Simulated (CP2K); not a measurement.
# C2F3N (cyanotrifluoromethane) at PBE/cc-pVDZ, part 2 of 2

CP2K 2026.2.

### Step 3. The doublet cation, same level

job.inp

```
&global
   project_name job
   run_type ENERGY
   print_level MEDIUM
&end global
&force_eval
   method Quickstep
   &dft
      basis_set_file_name ./cc_pvdz.basis
      potential_file_name POTENTIAL
      charge 1
      multiplicity 2
      spin_polarized T
      &qs
         method GAPW
         eps_default 1.0E-10
      &end qs
      ! real-space grids
      &mgrid
         cutoff 280
         rel_cutoff 50
         ngrids 4
      &end mgrid
      ! isolated system
      &poisson
         periodic NONE
         poisson_solver MULTIPOLE
      &end poisson
      &scf
         scf_guess ATOMIC
         eps_scf 1.0E-06
         max_scf 50
         &ot ON
            minimizer DIIS
            preconditioner FULL_ALL
         &end ot
         &outer_scf
            eps_scf 1.0E-06
            max_scf 8
         &end outer_scf
      &end scf
      &xc
         &xc_functional
            &gga_x_pbe
            &end gga_x_pbe
            &gga_c_pbe
            &end gga_c_pbe
         &end xc_functional
      &end xc
      &print
         &moments
            periodic F
            reference COM
            max_moment 1
         &end moments
         &mo_cubes
            nlumo 3
            nhomo -1
            write_cube F
         &end mo_cubes
         &lowdin ON
         &end lowdin
         &hirshfeld OFF
         &end hirshfeld
         &mo_molden ON
            ndigits 8
            nlumo 3
         &end mo_molden
      &end print
   &end dft
   &subsys
      &cell
         abc [angstrom] 9.3 9.9 9
         periodic NONE
      &end cell
      &coord
         N      1.022100    -1.705100     0.893500
         C      0.486200    -0.810600     0.417800
         C     -0.206400     0.345600    -0.197200
         F     -1.316000    -0.055800    -0.802300
         F      0.581500     0.927000    -1.091500
         F     -0.525200     1.234800     0.733600
      &end coord
      &topology
         &center_coordinates
         &end center_coordinates
      &end topology
      &kind N
         basis_set cc-pVDZ
         potential ALL
         lebedev_grid 194
         radial_grid 100
      &end kind
      &kind C
         basis_set cc-pVDZ
         potential ALL
         lebedev_grid 194
         radial_grid 100
      &end kind
      &kind F
         basis_set cc-pVDZ
         potential ALL
         lebedev_grid 194
         radial_grid 100
      &end kind
   &end subsys
&end force_eval
```

On the command line:

```
OMP_NUM_THREADS=1 cp2k.psmp -i job.inp > job.out 2>&1
```

The log of the run:

```text
CP2K| version string:                                       CP2K version 2026.2
 CP2K| Input file name                                                   job.inp

 GLOBAL| Basis set file name                                     ./cc_pvdz.basis
 GLOBAL| Potential file name                                           POTENTIAL
 GLOBAL| Coordinate file name                                      __STD_INPUT__
 GLOBAL| Method name                                                        CP2K
 GLOBAL| Project name                                                        job
 GLOBAL| Run type                                                         ENERGY
 GLOBAL| FFT library                                                       FFTW3
 GLOBAL| Diagonalization library                                       ScaLAPACK
 GLOBAL| Global print level                                               MEDIUM
 GLOBAL| Total number of message passing processes                             1
 GLOBAL| Number of threads for this process                                    1
 GLOBAL| CPU model name                                                  UNKNOWN

 CELL| Volume [angstrom^3]:                                           828.630000
 CELL| Vector a [angstrom]:       9.300     0.000     0.000   |a| =     9.300000
 CELL| Vector b [angstrom]:       0.000     9.900     0.000   |b| =     9.900000
 CELL| Vector c [angstrom]:       0.000     0.000     9.000   |c| =     9.000000
 CELL| Angle (b,c), alpha [degree]:                                    90.000000
 CELL| Angle (a,c), beta  [degree]:                                    90.000000
 CELL| Angle (a,b), gamma [degree]:                                    90.000000
 CELL| Numerically orthorhombic:                                             YES
 CELL| Periodicity                                                          NONE

 GENERATE|  Preliminary Number of Bonds generated:                             0
 GENERATE|  Achieved consistency in connectivity generation.

 PW_GRID| Information for grid number                                          1
 PW_GRID| Cutoff [a.u.]                                                     32.5
 PW_GRID| spherical cutoff:                                                   NO
 PW_GRID|   Bounds   1              0      49                Points:          50
 PW_GRID|   Bounds   2              0      49                Points:          50
 PW_GRID|   Bounds   3              0      49                Points:          50
 PW_GRID| Volume element (a.u.^3)  0.4473E-01     Volume (a.u.^3)      5591.8725
 PW_GRID| Grid span                                                    HALFSPACE

 DFT| Spin unrestricted (spin-polarized) Kohn-Sham calculation               UKS
 DFT| Multiplicity                                                             2
 DFT| Number of spin states                                                    2
 DFT| Charge                                                                   1
 DFT| Self-interaction correction (SIC)                                       NO
 DFT| Cutoffs: density                                              1.000000E-10
 DFT|          gradient                                             1.000000E-10
 DFT|          tau                                                  1.000000E-10
 DFT|          cutoff_smoothing_range                               0.000000E+00
 DFT| XC density smoothing                                                  NONE
 DFT| XC derivatives                                                          PW

 FUNCTIONAL| GGA_X_PBE:
 FUNCTIONAL| {scale=1.000, spin-polarized}
 FUNCTIONAL| GGA_C_PBE:
 FUNCTIONAL| {scale=1.000, spin-polarized}

 QS| Method:                                                                GAPW
 QS| Density plane wave grid type                        NON-SPHERICAL FULLSPACE
 QS| Number of grid levels:                                                    4
 QS| Density cutoff [a.u.]:                                                140.0
 QS| Multi grid cutoff [a.u.]: 1) grid level                               140.0
 QS|                           2) grid level                                46.7
 QS|                           3) grid level                                15.6
 QS|                           4) grid level                                 5.2
 QS| Grid level progression factor:                                          3.0
 QS| Relative density cutoff [a.u.]:                                        25.0
 QS| Interaction thresholds: eps_pgf_orb:                                1.0E-05
 QS|                         eps_filter_matrix:                          0.0E+00
 QS|                         eps_core_charge:                            1.0E-12
 QS|                         eps_rho_gspace:                             1.0E-10
 QS|                         eps_rho_rspace:                             1.0E-10
 QS|                         eps_gvg_rspace:                             1.0E-05
 QS|                         eps_ppl:                                    1.0E-02
 QS|                         eps_ppnl:                                   1.0E-07
 QS| GAPW|      One center basis from orbital basis primitives
 QS| GAPW|                   eps_fit:                                    1.0E-04
 QS| GAPW|                   eps_iso:                                    1.0E-12
 QS| GAPW|                   eps_svd:                                    1.0E-08
 QS| GAPW|                   eps_cpc:                                    1.0E-10
 QS| GAPW|   atom-r-grid: quadrature:                                     GC_LOG
 QS| GAPW|      atom-s-grid:  max l :                                          4
[... 207 lines left out ...]
  Step     Update method      Time    Convergence         Total energy    Change
[... 7 lines left out ...]
  Decoupling Energy:                                               0.0991868794
[... 7 lines left out ...]
  Decoupling Energy:                                               0.0970447071
[... 7 lines left out ...]
  Decoupling Energy:                                               0.0970597734
[... 7 lines left out ...]
  Decoupling Energy:                                               0.0970761214
[... 7 lines left out ...]
  Decoupling Energy:                                               0.0970624730
[... 7 lines left out ...]
  Decoupling Energy:                                               0.0972993669
[... 7 lines left out ...]
  Decoupling Energy:                                               0.0972982129
[... 7 lines left out ...]
  Decoupling Energy:                                               0.0972747812
[... 7 lines left out ...]
  Decoupling Energy:                                               0.0972912845
[... 7 lines left out ...]
  Decoupling Energy:                                               0.0973027321
[... 7 lines left out ...]
  Decoupling Energy:                                               0.0972974691
[... 7 lines left out ...]
  Decoupling Energy:                                               0.0972941548
[... 18 lines left out ...]
  Hartree energy:                                              64.25873046957469
[... 20 lines left out ...]
  Step     Update method      Time    Convergence         Total energy    Change
[... 7 lines left out ...]
  Decoupling Energy:                                               0.0972714611
[... 7 lines left out ...]
  Decoupling Energy:                                               0.0972565061
[... 7 lines left out ...]
  Decoupling Energy:                                               0.0972095711
[... 7 lines left out ...]
  Decoupling Energy:                                               0.0971870511
[... 7 lines left out ...]
  Decoupling Energy:                                               0.0971864182
[... 7 lines left out ...]
  Decoupling Energy:                                               0.0971863007
[... 7 lines left out ...]
  Decoupling Energy:                                               0.0971861661
[... 7 lines left out ...]
  Decoupling Energy:                                               0.0971860085
[... 7 lines left out ...]
  Decoupling Energy:                                               0.0971858331
[... 7 lines left out ...]
  Decoupling Energy:                                               0.0971856074
[... 7 lines left out ...]
  Decoupling Energy:                                               0.0971832448
[... 7 lines left out ...]
  Decoupling Energy:                                               0.0971832980
[... 18 lines left out ...]
  Hartree energy:                                              64.26823554450169
[... 20 lines left out ...]
  Step     Update method      Time    Convergence         Total energy    Change
[... 7 lines left out ...]
  Decoupling Energy:                                               0.0971812504
[... 7 lines left out ...]
  Decoupling Energy:                                               0.0971755864
[... 7 lines left out ...]
  Decoupling Energy:                                               0.0971704822
[... 7 lines left out ...]
  Decoupling Energy:                                               0.0971685134
[... 8 lines left out ...]
  *** SCF run converged in    19 steps ***
[... 17 lines left out ...]
  Total energy:                                              -429.56529385054432
[... 1 line left out ...]
  outer SCF iter =    3 RMS gradient =   0.86E-06 energy =       -429.5652938505
  outer SCF loop converged in   3 iterations or  119 steps

  Using OT eigensolver for additional unoccupied orbitals spin            1
  Lowest Eigenvalues of the unoccupied subspace spin            1
 -----------------------------------------------------
 WARNING : did not converge in ot_eigensolver
 number of iterations          299  exceeded maximum
 current gradient / target gradient   2.4218881866438517E-005  /    1.0000000000000001E-005
      -0.36532166     -0.35223203     -0.20039073

  Using OT eigensolver for additional unoccupied orbitals spin            2
  Lowest Eigenvalues of the unoccupied subspace spin            2
 -----------------------------------------------------
 OT| Eigensolver reached convergence in 289 iterations
      -0.62595925     -0.34434554     -0.33843531

 MO_MOLDEN| Writing      3 unoccupied orbitals to molden file

  Integrated spin density:                                          1.0000016760
  Integrated absolute spin density:                                 1.0674550521
  Ideal and single determinant S**2 :                    0.750000       0.754067

 !-----------------------------------------------------------------------------!
                     Mulliken Population Analysis

 #  Atom  Element  Kind  Atomic population (alpha,beta) Net charge  Spin moment
       1     N        1         3.657832     3.177991     0.164176     0.479841
       2     C        2         2.969660     2.825769     0.204571     0.143890
       3     C        2         2.736583     2.757181     0.506236    -0.020597
       4     F        3         4.538736     4.429977     0.031286     0.108759
       5     F        3         4.546938     4.408640     0.044422     0.138299
       6     F        3         4.550249     4.400442     0.049308     0.149807
 # Total charge and spin       22.999999    22.000001     1.000000     0.999998

 !-----------------------------------------------------------------------------!

 LOWDIN POPULATION ANALYSIS

 #  Atom  Element  Kind  Atomic population (alpha,beta) Net charge  Spin moment
       1     N        1         3.626124     3.157138     0.216739     0.468986
       2     C        2         2.912485     2.764252     0.323263     0.148233
       3     C        2         2.896226     2.907348     0.196426    -0.011122
       4     F        3         4.516143     4.407713     0.076144     0.108429
       5     F        3         4.523100     4.386624     0.090276     0.136476
       6     F        3         4.525922     4.376926     0.097152     0.148996
 # Total charge and spin       22.999999    22.000001     1.000000     0.999998

 ELECTRIC/MAGNETIC MOMENTS
  Reference Point [Bohr]              8.94051987     10.00817860      8.55407980
  Charges
    Electronic=    -44.99999998    Core=    46.00000000    Total=     1.00000002
  Dipoles are based on the traditional operator.
  Dipole moment [Debye]
    X=  0.1298761E+01 Y= -0.1525126E+01 Z=  0.1028397E+01  Total=      2.2517527

  Eigenvalues of the occupied subspace spin            1
 ---------------------------------------------
     -24.62007557    -24.61627451    -24.60868122    -14.39064898
     -10.45437366    -10.30847507     -1.52321930     -1.43408806
      -1.42860130     -1.21018086     -0.99369593     -0.87038715
      -0.83005234     -0.82845247     -0.70489561     -0.69890677
      -0.69034853     -0.67683225     -0.67221776     -0.65998057
      -0.64433174     -0.64136164     -0.63245302
 Fermi Energy [eV] :  -17.209922

  Eigenvalues of the occupied subspace spin            2
 ---------------------------------------------
     -24.61609400    -24.61262370    -24.60581947    -14.38131891
     -10.45457589    -10.30564498     -1.51735595     -1.42607140
      -1.42195384     -1.18777288     -0.98917806     -0.86566705
      -0.82649087     -0.82423040     -0.68900139     -0.68821166
      -0.66773468     -0.66560310     -0.66241457     -0.63366093
      -0.63128919     -0.62597690
 Fermi Energy [eV] :  -17.033698

  Using OT eigensolver for additional unoccupied orbitals spin            1
  Lowest Eigenvalues of the unoccupied subspace spin            1
 -----------------------------------------------------
 WARNING : did not converge in ot_eigensolver
 number of iterations          299  exceeded maximum
 current gradient / target gradient   2.4218863139470475E-005  /    1.0000000000000001E-005
      -0.36532166     -0.35223203     -0.20039073

  Using OT eigensolver for additional unoccupied orbitals spin            2
  Lowest Eigenvalues of the unoccupied subspace spin            2
 -----------------------------------------------------
 OT| Eigensolver reached convergence in 289 iterations
      -0.62595925     -0.34434554     -0.33843531

 HOMO - LUMO gap [eV] :    7.269014
 HOMO - LUMO gap [eV] :    0.000480

 ENERGY| Total FORCE_EVAL ( QS ) energy [hartree]           -429.565293850544322

 MEMORY| Estimated peak process memory [MiB]                                 603

 -------------------------------------------------------------------------------
 ----                             MULTIGRID INFO                            ----
 -------------------------------------------------------------------------------
 count for grid        1:          43572          cutoff [a.u.]          140.00
 count for grid        2:           3312          cutoff [a.u.]           46.67
 count for grid        3:            924          cutoff [a.u.]           15.56
 count for grid        4:             20          cutoff [a.u.]            5.19
 total gridlevel count  :          47828

 -------------------------------------------------------------------------------
 -                                                                             -
 -                                T I M I N G                                  -
 -                                                                             -
 -------------------------------------------------------------------------------
 SUBROUTINE                       CALLS  ASD         SELF TIME        TOTAL TIME
                                MAXIMUM       AVERAGE  MAXIMUM  AVERAGE  MAXIMUM
 CP2K                                 1  1.0    0.011    0.011  185.472  185.472
 qs_energies                          1  2.0    0.000    0.000  185.191  185.191
 scf_env_do_scf                       1  3.0    0.000    0.000  180.126  180.126
 scf_env_do_scf_inner_loop          119  4.0    0.010    0.010  175.949  175.949
 qs_ks_update_qs_env                122  5.0    0.001    0.001  159.172  159.172
 rebuild_ks_matrix                  119  6.0    0.000    0.000  159.162  159.162
 qs_ks_build_kohn_sham_matrix       119  7.0    0.018    0.018  159.162  159.162
 qs_vxc_create                      119  8.0    0.002    0.002   77.392   77.392
 xc_vxc_pw_create                   119  9.0    1.078    1.078   77.390   77.390
 fft_wrap_pw1pw2                   4056 10.4    0.069    0.069   70.347   70.347
 fft_wrap_pw1pw2_140               2622 11.9    0.404    0.404   67.880   67.880
 calculate_vxc_atom                 119  8.0    7.104    7.104   52.967   52.967
 xc_rho_set_and_dset_create         119 10.0    1.088    1.088   45.262   45.262
 fft3d_s                           4057 12.4   41.318   41.318   41.333   41.333
 xc_pw_derive                      1428 11.0    0.012    0.012   40.610   40.610
 -------------------------------------------------------------------------------

 -------------------------------------------------------------------------------
```

Run time: 3.1 min. Hardware: 1 thread of Arm Neoverse V1, shared host; peak memory 0.59 GiB.

### Step 4. What came out

This closing draws on all 2 parts.

Level: PBE/cc-pVDZ.

| quantity | value |
| --- | --- |
| singlet C2F3N: total energy | -430.05282 Eh |
| singlet C2F3N: dipole moment | 1.45 D |
| singlet C2F3N: HOMO energy | -9.29 eV |
| singlet C2F3N: LUMO energy | -1.49 eV |
| singlet C2F3N: HOMO–LUMO gap | 7.79 eV |
| doublet cation: total energy | -429.56529 Eh |
| doublet cation: HOMO energy (highest over α and β) | -17.03 eV |
| doublet cation: LUMO energy (lowest over α and β) | -17.03 eV |
| doublet cation: ⟨S²⟩ | 0.754 |
| vertical ionisation energy (to the doublet cation) | 13.266 eV |

In words: Removing an electron at fixed nuclei costs 13.27 eV (1280 kJ/mol). −ε(HOMO) before ionisation, 9.29 eV, is 3.98 eV below this ionisation energy.
